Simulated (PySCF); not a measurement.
# doublet BCl−: levels of theory compared

Wanted: a comparison of 5 runs (UHF/3-21G, UB3LYP/6-31G*, U-r2SCAN/def2-TZVPPD, UBHLYP/def2-TZVPPD, UM06-2X/def2-TZVPPD) of doublet BCl−. Input form: a Python script.

The results are computed with PySCF 2.14.0.

2 further runs of the same task are left out: 2 set aside as unsound or not needed. Runs told in other sessions of the task aren't counted.

## Step 1: Starting point

BCl−: 2 atoms, total charge -1, spin state doublet. SMILES of the parent species: `[B]Cl`. The shape is that of a GFN2-xTB optimisation. That shape belongs to the parent species and isn't relaxed for this state.

Bond lengths: B1–Cl2 1.579 Å.

## Step 2: A single-point energy at UHF/3-21G (run 1)

Input file input.py:

```python
from pyscf import gto, scf

molecule = gto.M(
    atom='B 0.000000 0.000000 0.000000; Cl 0.000000 0.000000 1.578530',
    charge=-1,
    basis='3-21g',
    verbose=3,
    max_memory=1860,
    spin=1,
)

mf = scf.UHF(molecule)
mf.conv_tol = 1e-10
mf.kernel()
if not mf.converged:
    mf = mf.newton().run(mf.mo_coeff, mf.mo_occ)

e_final = mf.e_tot
print('E(%s) = %.9f' % ('HF', e_final))
```

On the command line:

```
OMP_NUM_THREADS=1 python input.py
```

The log of the run:

```text
converged SCF energy = -481.688969301178  <S^2> = 0.75748751  2S+1 = 2.0074735
E(HF) = -481.688969301
```

It took 0.52 s on 1 thread of Arm Neoverse V2, shared host; peak memory 0.099 GiB.

## Step 3: The energy at UB3LYP/6-31G(d) (spherical functions) (run 2)

Input file input.py:

```python
from pyscf import gto, dft

mol = gto.Mole()
mol.atom = [
    ('B', (0.000000, 0.000000, 0.000000)),
    ('Cl', (0.000000, 0.000000, 1.578530)),
]
mol.verbose = 4
mol.max_memory = 1860
mol.basis = '6-31g*'
mol.charge = -1
mol.spin = 1
mol.build()

mf = dft.UKS(mol)
mf.xc = 'b3lyp'
mf.grids.level = 5
mf.conv_tol = 1e-10
mf.kernel()
if not mf.converged:
    mf = mf.newton().run(mf.mo_coeff, mf.mo_occ)

e_tot = mf.e_tot
print('E = %.10f Eh' % e_tot)
```

On the command line:

```
OMP_NUM_THREADS=1 python input.py
```

The log of the run:

```text
PySCF version 2.14.0

[... 49 lines left out ...]
[... the frontier-level lines of each cycle are left out ...]
[... 3 lines left out ...]
[... 42 lines left out ...]
converged SCF energy = -484.90153191341  <S^2> = 0.75300914  2S+1 = 2.0030069
E = -484.9015319134 Eh
```

Wall time 3.3 s (1 thread of Arm Neoverse V2, shared host); peak memory 0.21 GiB.

Run 3 isn't shown in full; the table further down has it.

## Step 4: A single-point energy at UBHLYP/def2-TZVPPD (run 4)

Input file input.py:

```python
from pyscf import gto, dft

mol = gto.M(
    atom=[
    ('B', (0.000000, 0.000000, 0.000000)),
    ('Cl', (0.000000, 0.000000, 1.578530)),
],
    verbose=3,
    spin=1,
    basis='def2-tzvppd',
    charge=-1,
    max_memory=1860,
)

mf = dft.UKS(mol, xc='bhandhlyp')
mf.conv_tol = 1e-10
mf.grids.level = 5
mf.kernel()
if not mf.converged:
    mf = mf.newton().run(mf.mo_coeff, mf.mo_occ)

energy = mf.e_tot
print(f'total energy: {energy:.8f} hartree')
```

On the command line:

```
OMP_NUM_THREADS=1 python input.py
```

The log of the run:

```text
WARN: HOMO -0.0423404782027945 >= LUMO -0.042340478202765

converged SCF energy = -484.958564602748  <S^2> = 0.75999706  2S+1 = 2.0099722
total energy: -484.95856460 hartree
```

Run time: 11 s. Hardware: 1 thread of Arm Neoverse V2, shared host; peak memory 0.41 GiB.

## Step 5: A single-point energy at UM06-2X/def2-TZVPPD (run 5)

Input file input.xyz:

```xyz
2
BCl
B      0.000000     0.000000     0.000000
Cl     0.000000     0.000000     1.578530
```

Input file input.py:

```python
from pyscf import gto, dft

mol = gto.Mole()
mol.atom = 'input.xyz'
mol.charge = -1
mol.spin = 1
mol.basis = 'def2-tzvppd'
mol.verbose = 3
mol.max_memory = 1860
mol.build()

mf = dft.UKS(mol, xc='m06-2x')
mf.conv_tol = 1e-10
mf.grids.level = 5
mf.kernel()
if not mf.converged:
    mf = mf.newton().run(mf.mo_coeff, mf.mo_occ)

energy = mf.e_tot
print(f'total energy: {energy:.8f} hartree')
```

On the command line:

```
OMP_NUM_THREADS=1 python input.py
```

The log of the run:

```text
WARN: HOMO -0.0459437612834366 >= LUMO -0.0459437612834344

converged SCF energy = -484.94623135489  <S^2> = 0.75718447  2S+1 = 2.0071716
total energy: -484.94623135 hartree
```

It took 26 s on 1 thread of Arm Neoverse V2, shared host; peak memory 0.46 GiB.

## Step 6: Overview of the runs

```tsv
run	level	integration grid	energy (Eh)	HOMO energy (eV)	LUMO energy (eV)	⟨S²⟩	wall time
1	UHF/3-21G	–	-481.688969	1.10	10.04	0.757	0.52 s
2	UB3LYP/6-31G* (spherical functions)	5	-484.901532	4.52	6.58	0.753	3.3 s
3	U-r2SCAN/def2-TZVPPD	5	-484.924653	3.17	3.83	0.764	30 s
4	UBHLYP/def2-TZVPPD	5	-484.958565	1.69	3.96	0.760	11 s
5	UM06-2X/def2-TZVPPD	5	-484.946231	1.77	3.57	0.757	26 s
```

## Step 7: Results

| quantity | value |
| --- | --- |
| run 5: total energy | -484.94623 Eh |
| run 5: HOMO energy (highest over α and β) | 1.77 eV |
| run 5: LUMO energy (lowest over α and β) | 3.57 eV |
| run 5: ⟨S²⟩ | 0.757 |

Totals of different functionals can't be ranked against each other. In all runs the HOMO lies above zero, from self-interaction, a short basis or an electron that isn't bound. All runs together took 70 s, the longest 30 s.
